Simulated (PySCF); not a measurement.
**NaCl (SMILES [Na][Cl]): levels of theory compared**

Aim: a comparison of 3 runs (MP2/STO-6G, UMP2/STO-6G, CCSDT/STO-6G) of NaCl. The job is set up through a Python script.

The results are computed with PySCF 2.14.0.

6 further runs of the same task are left out: 6 set aside as unsound or not needed.

## 1. The structure to begin with

The species is NaCl (2 atoms), meant as a singlet with charge 0. SMILES: `[Na][Cl]`. The Na1–Cl2 distance was set to 3.537 Å, away from the relaxed value.

Bond lengths: Na1–Cl2 3.537 Å.

## 2. A single-point energy at MP2/STO-6G (run 1)

Input file start.xyz:

```xyz
2

Na    -1.993940     0.638247    -1.035995
Cl     1.019100    -0.364200     0.521000
```

Input file input.py:

```python
from pyscf import gto, mp

mol = gto.M(
    atom='start.xyz',
    verbose=3,
    basis='sto-6g',
    max_memory=1860,
    spin=0,
)

myscf = mol.RHF()
myscf.conv_tol = 1e-10
myscf.kernel()
if not myscf.converged:
    myscf = myscf.newton().run(myscf.mo_coeff, myscf.mo_occ)

pt = mp.MP2(myscf, frozen=6).run()
e_tot = pt.e_tot
print(f'total energy: {e_tot:.8f} hartree')
```

The run is started by

```
OMP_NUM_THREADS=1 python input.py
```

Standard output:

```text
converged SCF energy = -619.204400596001
E(RMP2) = -619.242676190052  E_corr = -0.0382755940505639
E(SCS-RMP2) = -619.241203164448  E_corr = -0.0368025684464935
total energy: -619.24267619 hartree
```

Wall time 0.64 s (1 thread of Arm Neoverse V2, shared host); peak memory 0.12 GiB.

## 3. The energy at UMP2/STO-6G (run 2)

start.xyz is that of step 2.

Input file job.py:

```python
from pyscf import gto, scf, mp

system = gto.Mole()
system.atom = 'start.xyz'
system.verbose = 3
system.basis = 'sto-6g'
system.max_memory = 1860
system.spin = 0
system.build()

mf = scf.UHF(system)
mf.conv_tol = 1e-10
mf.kernel()
if not mf.converged:
    mf = mf.newton().run(mf.mo_coeff, mf.mo_occ)
for _ in range(3):
    mo, _, stable, _ = mf.stability(return_status=True)
    if stable:
        break
    mf.kernel(mf.make_rdm1(mo, mf.mo_occ))

pt = mp.MP2(mf, frozen=6).run()
etot = pt.e_tot
print('E(%s) = %.9f' % ('MP2', etot))
```

The run is started by

```
OMP_NUM_THREADS=1 python job.py
```

Standard output:

```text
converged SCF energy = -619.204400596001  <S^2> = 2.1316282e-14  2S+1 = 1
<class 'pyscf.scf.uhf.UHF'> wavefunction is stable in the internal stability analysis
E(UMP2) = -619.242676192844  E_corr = -0.0382755968430696
E(SCS-UMP2) = -619.241203167103  E_corr = -0.0368025711017472
E(MP2) = -619.242676193
```

Run time: 0.66 s. Hardware: 1 thread of Arm Neoverse V2, shared host; peak memory 0.12 GiB.

## 4. A single-point energy at CCSDT/STO-6G (run 3)

Input file input.py:

```python
from pyscf import gto, scf, cc

mol = gto.M(
    atom=[
    ('Na', (-1.993940, 0.638247, -1.035995)),
    ('Cl', (1.019100, -0.364200, 0.521000)),
],
    max_memory=1860,
    verbose=3,
    basis='sto-6g',
)

myscf = scf.RHF(mol)
myscf.conv_tol = 1e-10
myscf.kernel()
if not myscf.converged:
    myscf = myscf.newton().run(myscf.mo_coeff, myscf.mo_occ)

mycc = cc.CCSDT(myscf, frozen=6)
mycc.kernel()
energy = mycc.e_tot
print('E = %.10f Eh' % energy)
```

The run is started by

```
OMP_NUM_THREADS=1 python input.py
```

Standard output:

```text
converged SCF energy = -619.204400596001
_make_eris_incore_RCCSDT

WARN: A large `blksize` is being used, which may cause large memory consumption
      for storing contraction intermediates. If memory is sufficient, consider using
      `pyscf.cc.rccsdt_highm.RCCSDT` instead.

RCCSDT converged
E(RCCSDT) = -619.2454232752264   E_corr = -0.04102267922511716
E_corr(same-spin) = -0.0108424564766221
E_corr(oppo-spin) = -0.030180222748495
E = -619.2454232752 Eh
```

It took 0.76 s on 1 thread of Arm Neoverse V2, shared host; peak memory 0.1 GiB.

## 5. Overview of the runs

```csv
run,level,follow instability,energy (Eh),dipole moment (D) of the reference,HOMO energy (eV),LUMO energy (eV),wall time
1,MP2/STO-6G,–,-619.242676,16.70,-2.60,7.75,0.64 s
2,UMP2/STO-6G,yes,-619.242676,16.70,-2.60,7.75,0.66 s
3,CCSDT/STO-6G,–,-619.245423,16.70,-2.60,7.75,0.76 s
```

## 6. Results

```
                                          quantity          value
                               run 3: total energy  -619.24542 Eh
       run 3: dipole moment (Hartree–Fock density)        16.70 D
        run 3: HOMO energy (Hartree–Fock orbitals)       -2.60 eV
        run 3: LUMO energy (Hartree–Fock orbitals)        7.75 eV
      run 3: HOMO–LUMO gap (Hartree–Fock orbitals)       10.34 eV
run 3: correlation energy (6 core orbitals frozen)      -41.0 mEh
                              run 3: T1 diagnostic          0.004
```

In runs 1, 2, 3 the basis is minimal, so the values are rough. All runs together took 2.1 s, the longest 0.76 s.
